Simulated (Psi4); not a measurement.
**Si2H5 (SMILES [SiH2][SiH3]): UB3LYP/def2-TZVP (density fitting with def2-universal-jkfit, sweep point 3)**

Aim: the vertical electron affinity of Si2H5 at UB3LYP/def2-TZVP (density fitting with def2-universal-jkfit, sweep point 3), from 2 runs. 

The results are computed with Psi4 1.11.

6 further runs of the same task are left out: 4 that didn't finish, 2 set aside as unsound or not needed.

## (1) Starting point

Si2H5 has 7 atoms, charge 0, and is taken as a doublet. SMILES: `[SiH2][SiH3]`. The coordinates come from a PBE0-D4/def2-TZVP relaxation.

Bond lengths: Si1–Si2 2.324 Å, Si1–H3 1.489 Å, Si1–H4 1.488 Å, Si2–H5 1.487 Å, Si2–H6 1.490 Å, Si2–H7 1.487 Å. Angles: Si1–Si2–H5 109.0°, Si1–Si2–H6 112.7°, Si1–Si2–H7 109.0°, Si2–Si1–H3 114.5°, Si2–Si1–H4 114.5°, H5–Si2–H6 108.5°, H5–Si2–H7 109.1°, H6–Si2–H7 108.5°, H3–Si1–H4 109.9°.

## (2) The energy at UB3LYP/def2-TZVP (density fitting with def2-universal-jkfit, sweep point 3)

Contents of run.py:

```python
import psi4

psi4.set_memory('1600 MB')
psi4.set_num_threads(1)
psi4.core.set_output_file('psi4.out', False)

molecule = psi4.geometry("""
0 2
Si    -0.39608660    -2.57229520    -0.36112666
Si     0.67633298     1.68034447    -0.11716302
H     -0.00491329    -4.01358932     2.02257387
H     -2.97367303    -3.07004906    -1.37118528
H      0.39684249     2.83988042    -2.66073438
H     -0.93692621     3.10500900     1.69810790
H      3.35407490     1.90257626     0.70335606
units bohr
symmetry c1
""")

options = {'basis': 'def2-TZVP', 'reference': 'uks', 'puream': True, 'scf_type': 'df', 'dft_radial_points': 99, 'dft_spherical_points': 590, 'df_basis_scf': 'def2-universal-jkfit', 'maxiter': 150}
psi4.set_options(options)

E, wfn = psi4.energy('b3lyp', molecule=molecule, return_wfn=True)
print(f'total energy {E:.8f} hartree = {E * 27.211386:.5f} eV')
```

Started as:

```bash
python run.py
```

psi4.out:

```text
=> Loading Basis Set <=

    Name: DEF2-TZVP
    Role: ORBITAL
    Keyword: BASIS

         ---------------------------------------------------------
                                   SCF
                              UKS Reference
                        1 Threads,   1525 MiB Core
         ---------------------------------------------------------

  ==> Geometry <==

    Molecular point group: c1
    Full point group: C1

    Geometry (in Bohr), charge = 0, multiplicity = 2:

       Center              X                  Y                   Z               Mass
    ------------   -----------------  -----------------  -----------------  -----------------
         SI          -0.521913367363    -2.175786676000    -0.148218730119    27.976926534650
         SI           0.550506212637     2.076852994000     0.095744909881    27.976926534650
         H           -0.130740057363    -3.617080796000     2.235481799881     1.007825032230
         H           -3.099499797363    -2.673540536000    -1.158277350119     1.007825032230
         H            0.271015722637     3.236388944000    -2.447826450119     1.007825032230
         H           -1.062752977363     3.501517524000     1.911015829881     1.007825032230
         H            3.228248132637     2.299084784000     0.916263989881     1.007825032230

  Running in c1 symmetry.

  Rotational constants: A =      1.77219  B =      0.17925  C =      0.17481 [cm^-1]
  Rotational constants: A =  53128.89005  B =   5373.81483  C =   5240.81142 [MHz]
  Nuclear repulsion =   82.797384058725640

  Charge       = 0
  Multiplicity = 2
  Electrons    = 33
  Nalpha       = 17
  Nbeta        = 16

  ==> Algorithm <==

  SCF Algorithm Type is DF.
  DIIS enabled.
  MOM disabled.
  Fractional occupation disabled.
  Guess Type is SAD.
  Energy threshold   = 1.00e-06
  Density threshold  = 1.00e-06
  Integral threshold = 1.00e-12

  ==> Primary Basis <==

  Basis Set: DEF2-TZVP
    Blend: DEF2-TZVP
    Number of shells: 46
    Number of basis functions: 104
    Number of Cartesian functions: 114
    Spherical Harmonics?: true
    Max angular momentum: 3

  ==> DFT Potential <==

   => LibXC <=

    Version 7.1.2

   => Composite Functional: B3LYP <=

    B3LYP Hyb-GGA Exchange-Correlation Functional

    Deriv               =              1
    GGA                 =           TRUE
    Meta                =          FALSE

    Exchange Hybrid     =           TRUE
    MP2 Hybrid          =          FALSE

   => Exchange Functionals <=

    0.0800   Slater exchange
    0.7200         Becke 88

   => Exact (HF) Exchange <=

    0.2000               HF

   => Correlation Functionals <=

    0.1900   Vosko, Wilk & Nusair (VWN5_RPA)
    0.8100   Lee, Yang & Parr

   => LibXC Density Thresholds  <==

    XC_HYB_GGA_XC_B3LYP:  1.00E-15

   => Molecular Quadrature <=

    Radial Scheme          =       TREUTLER
    Pruning Scheme         =           NONE
    Nuclear Scheme         =       TREUTLER

    Blocking Scheme        =         OCTREE
    BS radius alpha        =              1
    Pruning alpha          =              1
    Radial Points          =             99
    Spherical Points       =            590
    Total Points           =         390035
    Total Blocks           =           2811
    Max Points             =            256
    Max Functions          =            103
    Weights Tolerance      =       1.00E-15

   => Loading Basis Set <=

    Name: DEF2-UNIVERSAL-JKFIT
    Role: JKFIT
    Keyword: DF_BASIS_SCF

  ==> Integral Setup <==

  DFHelper Memory: AOs need 0.031 GiB; user supplied 0.185 GiB.
  SCF_SUBTYPE=INCORE selected. In-core MEM_DF algorithm will be used.
  Using in-core AOs.

  ==> MemDFJK: Density-Fitted J/K Matrices <==

    J tasked:                   Yes
    K tasked:                   Yes
    wK tasked:                   No
    Memory [MiB]:               189
    Algorithm:                 Core
    Schwarz Cutoff:           1E-12
    Mask sparsity (%):       1.3683
    Fitting Condition:        1E-10

   => Auxiliary Basis Set <=

  Basis Set: DEF2-UNIVERSAL-JKFIT
    Blend: DEF2-UNIVERSAL-JKFIT
    Number of shells: 106
    Number of basis functions: 346
    Number of Cartesian functions: 410
    Spherical Harmonics?: true
    Max angular momentum: 4

  Cached 100.0% of DFT collocation blocks in 0.932 [GiB].

  Minimum eigenvalue in the overlap matrix is 2.1032263653E-03.
  Reciprocal condition number of the overlap matrix is 4.1455175653E-04.
    Using symmetric orthogonalization.

  ==> Pre-Iterations <==

  SCF Guess: Superposition of Atomic Densities via on-the-fly atomic UHF (no occupation information).

   -------------------------
    Irrep   Nso     Nmo
   -------------------------
     A        104     104
   -------------------------
    Total     104     104
   -------------------------

  ==> Iterations <==

                           Total Energy        Delta E     RMS |[F,P]|

   @DF-UKS iter SAD:  -581.50265329735021   -5.81503e+02   0.00000e+00
   @DF-UKS iter   1:  -581.91492902089965   -4.12276e-01   4.29753e-03 ADIIS/DIIS
   @DF-UKS iter   2:  -581.95378127234790   -3.88523e-02   3.02160e-03 ADIIS/DIIS
   @DF-UKS iter   3:  -581.99300130095469   -3.92200e-02   3.29376e-04 ADIIS/DIIS
   @DF-UKS iter   4:  -581.99384353146229   -8.42231e-04   7.55660e-05 DIIS
   @DF-UKS iter   5:  -581.99388902507610   -4.54936e-05   1.12475e-05 DIIS
   @DF-UKS iter   6:  -581.99389030399720   -1.27892e-06   5.39489e-06 DIIS
   @DF-UKS iter   7:  -581.99389053522600   -2.31229e-07   9.62374e-07 DIIS
  Energy and wave function converged.

  ==> Post-Iterations <==

   Electrons on quadrature grid:
      Nalpha   =   17.0000003030 ; deviation = 3.030e-07
      Nbeta    =   16.0000000573 ; deviation = 5.733e-08
      Ntotal   =   33.0000003603 ; deviation = 3.603e-07

   @Spin Contamination Metric:   3.088487591E-03
   @S^2 Expected:                7.500000000E-01
   @S^2 Observed:                7.530884876E-01
   @S   Expected:                5.000000000E-01
   @S   Observed:                5.000000000E-01

    Orbital Energies [Eh]
    ---------------------

    Alpha Occupied:

       1A    -66.117733     2A    -66.112312     3A     -5.280820
       4A     -5.276223     5A     -3.643326     6A     -3.636767
       7A     -3.636644     8A     -3.634197     9A     -3.633624
      10A     -3.633534    11A     -0.570827    12A     -0.503126
      13A     -0.371995    14A     -0.361565    15A     -0.348336
      16A     -0.314419    17A     -0.217903

    Alpha Virtual:

      18A      0.000661    19A      0.005674    20A      0.019477
      21A      0.032130    22A      0.050115    23A      0.056337
      24A      0.125190    25A      0.133057    26A      0.144448
      27A      0.146464    28A      0.176872    29A      0.181071
      30A      0.189462    31A      0.194173    32A      0.216538
      33A      0.307973    34A      0.309369    35A      0.310982
      36A      0.313232    37A      0.335048    38A      0.346532
      39A      0.355847    40A      0.406210    41A      0.453259
      42A      0.490811    43A      0.492974    44A      0.573850
      45A      0.595326    46A      0.653350    47A      0.850771
      48A      0.861957    49A      0.869728    50A      0.875813
      51A      0.917686    52A      0.920284    53A      0.963000
      54A      0.963850    55A      0.986313    56A      0.994388
      57A      1.012607    58A      1.029462    59A      1.036194
      60A      1.063853    61A      1.078431    62A      1.107199
      63A      1.112084    64A      1.137163    65A      1.169229
      66A      1.173485    67A      1.186078    68A      1.244037
      69A      1.326146    70A      1.339201    71A      1.359335
      72A      1.372366    73A      1.553567    74A      1.566116
      75A      1.586761    76A      1.789723    77A      1.816028
      78A      1.859838    79A      1.860178    80A      1.908502
      81A      1.930354    82A      1.956850    83A      1.965776
      84A      1.985871    85A      1.994695    86A      2.045962
      87A      2.264185    88A      2.277253    89A      2.315229
      90A      2.339746    91A      2.354590    92A      2.545259
      93A      2.658834    94A      2.782510    95A      2.811776
      96A      2.852939    97A      6.021196    98A      6.127301
      99A      6.142917   100A      6.156121   101A      6.214908
     102A      6.325386   103A     10.193169   104A     10.593660

    Beta Occupied:

       1A    -66.114156     2A    -66.112228     3A     -5.276892
       4A     -5.276095     5A     -3.634457     6A     -3.634345
       7A     -3.633730     8A     -3.633532     9A     -3.633519
      10A     -3.632580    11A     -0.561496    12A     -0.490305
      13A     -0.369185    14A     -0.356426    15A     -0.346251
      16A     -0.307480

    Beta Virtual:

      17A     -0.112052    18A      0.004496    19A      0.012468
      20A      0.030560    21A      0.036941    22A      0.059511
      23A      0.062594    24A      0.127592    25A      0.145448
      26A      0.145660    27A      0.155936    28A      0.178217
      29A      0.189875    30A      0.203505    31A      0.215098
      32A      0.229100    33A      0.311501    34A      0.311753
      35A      0.319883    36A      0.321823    37A      0.339629
      38A      0.349423    39A      0.371205    40A      0.415005
      41A      0.459783    42A      0.498317    43A      0.499751
      44A      0.582360    45A      0.601158    46A      0.658073
      47A      0.863132    48A      0.866955    49A      0.875057
      50A      0.886252    51A      0.926778    52A      0.936356
      53A      0.980213    54A      0.981578    55A      0.990873
      56A      1.004489    57A      1.021295    58A      1.033226
      59A      1.043802    60A      1.073525    61A      1.091179
      62A      1.111699    63A      1.127500    64A      1.147343
      65A      1.179626    66A      1.183918    67A      1.212646
      68A      1.255056    69A      1.333307    70A      1.345545
      71A      1.361037    72A      1.379292    73A      1.557075
      74A      1.582971    75A      1.593747    76A      1.794803
      77A      1.820890    78A      1.861571    79A      1.863720
      80A      1.914050    81A      1.936820    82A      1.959883
      83A      1.968531    84A      1.990003    85A      1.997657
      86A      2.048912    87A      2.267527    88A      2.280071
      89A      2.317846    90A      2.344919    91A      2.356027
      92A      2.547368    93A      2.661215    94A      2.783903
      95A      2.815231    96A      2.853985    97A      6.041753
      98A      6.130392    99A      6.143678   100A      6.158186
     101A      6.218258   102A      6.328673   103A     10.200524
     104A     10.594899

    Final Occupation by Irrep:
              A
    DOCC [    16 ]
    SOCC [     1 ]
    NA   [    17 ]
    NB   [    16 ]

  @DF-UKS Final Energy:  -581.99389053522600

   => Energetics <=

    Nuclear Repulsion Energy =             82.7973840587256404
    One-Electron Energy =                -970.1753866064705107
    Two-Electron Energy =                 340.6002715484504506
    DFT Exchange-Correlation Energy =     -35.2161595359315456
    Empirical Dispersion Energy =           0.0000000000000000
    VV10 Nonlocal Energy =                  0.0000000000000000
    Total Energy =                       -581.9938905352260008

  UHF NO Occupations:
  HONO-2 :   15  A 1.9998216
  HONO-1 :   16  A 1.9988406
  HONO-0 :   17  A 1.0000000
  LUNO+0 :   18  A 0.0011594
  LUNO+1 :   19  A 0.0001784
  LUNO+2 :   20  A 0.0001296
  LUNO+3 :   21  A 0.0000716

Computation Completed

Properties will be evaluated at   0.000000,   0.000000,   0.000000 [a0]

Properties computed using the SCF density matrix

 Multipole Moments:

 ------------------------------------------------------------------------------------
     Multipole            Electronic (a.u.)      Nuclear  (a.u.)        Total (a.u.)
 ------------------------------------------------------------------------------------

 L = 1.  Multiply by 2.5417464519 to convert [e a0] to [Debye]
 Dipole X            :          0.4041251           -0.3934291            0.0106959
 Dipole Y            :         -1.3461847            1.3612984            0.0151136
 Dipole Z            :         -0.7270419            0.7220243           -0.0050176
 Magnitude           :                                                    0.0191834

 ------------------------------------------------------------------------------------

	total time  =         15 seconds =       0.25 minutes
```

The script printed:

```text
total energy -581.99389054 hartree = -15836.86040 eV
```

It took 18 s on 1 thread of Intel Xeon 6975P-C (Granite Rapids), shared host; peak memory 1.2 GiB.

[end of part 1 of 2]
